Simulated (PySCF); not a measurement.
One formula, C5H8, several structures.

PySCF, wB97X-D/aug-cc-pVTZ, density fitting, gas phase; each molecule at its own PBE0-D3(BJ)/def2-TZVP geometry, one conformer. Singlet excitations by full TDDFT with frozen cores, triplets by Tamm–Dancoff TDDFT and ionisation energies by ΔSCF, from the lowest of the holes tried. 

Torsions of the conformers computed, which needn't be the lowest (atom-mapped SMILES):
- `[CH:1]#[C:2][CH2:3][CH2:4][CH3:5]`: C2–C3–C4–C5 180°
- `[CH2:1]=[CH:2]/[CH:3]=[CH:4]/[CH3:5]`: C1–C2–C3–C4 180°

Reference: `C#CCCC`, with HOMO energy -9.54 eV, LUMO energy 0.87 eV, lowest singlet excitation 6.61 eV, lowest triplet excitation 5.58 eV, mean polarisability 61.5 au, dipole moment 0.90 D and vertical ionisation energy 10.02 eV.

Changes against it:

| molecule | Δ electronic energy (kcal/mol) | Δ HOMO energy (eV) | Δ LUMO energy (eV) | Δ lowest singlet excitation (eV) | Δ lowest triplet excitation (eV) | Δ mean polarisability (au) | Δ dipole moment (D) | Δ vertical ionisation energy (eV) |
| --- | --- | --- | --- | --- | --- | --- | --- | --- |
| C1C[C@H]2C[C@@H]12 | -1.7 | +0.37 | +0.01 | +0.13 | +1.10 | -6.1 | -0.64 | -0.57 |
| C=C/C=C/C | -16.9 | +1.33 | +0.02 | -0.86 | -2.27 | +9.3 | -0.21 | -1.61 |
| C=C1CCC1 | -8.7 | +0.69 | +0.05 | -0.26 | -1.25 | -1.1 | -0.32 | -0.89 |

Rows whose labels were lost:

| row | Δ electronic energy (kcal/mol) | Δ HOMO energy (eV) | Δ LUMO energy (eV) | Δ lowest singlet excitation (eV) | Δ lowest triplet excitation (eV) | Δ mean polarisability (au) | Δ dipole moment (D) | Δ vertical ionisation energy (eV) |
| --- | --- | --- | --- | --- | --- | --- | --- | --- |
| P | +4.6 | -0.08 | +0.08 | +0.69 | +1.66 | -4.0 | -0.90 | -0.12 |
| Q | -5.5 | +0.84 | 0.00 | -0.96 | -0.91 | +5.5 | -0.27 | -1.13 |

Question: Which row belongs to which of `C=C=C(C)C` and `C1CC12CC2`?

Answer: P = `C1CC12CC2` and Q = `C=C=C(C)C`. P and Q are told apart most clearly by the lowest triplet excitation (+1.66 against -0.91 eV).

Question: Which row has the smallest HOMO–LUMO gap and which the largest, and does the HOMO or the LUMO shift more there?

Answer: Smallest, counted from the reference: `C=C/C=C/C`, -1.31 eV (HOMO +1.33, LUMO +0.02), the larger shift being that of the HOMO. Largest: P, +0.16 eV (HOMO -0.08, LUMO +0.08), the larger shift being that of neither alone.

wB97X-D is run here without its empirical dispersion term; that term would change no orbital, density or response property at a fixed geometry.

Run times: 6 timed runs behind this (TDDFT wB97X-D/aug-cc-pVTZ; inputs of 13 atoms) took 2.5 to 10 min of wall time each (median 3.4 min), on 2 threads of various Intel Xeon processors. The hosts were shared, so the times are rough.
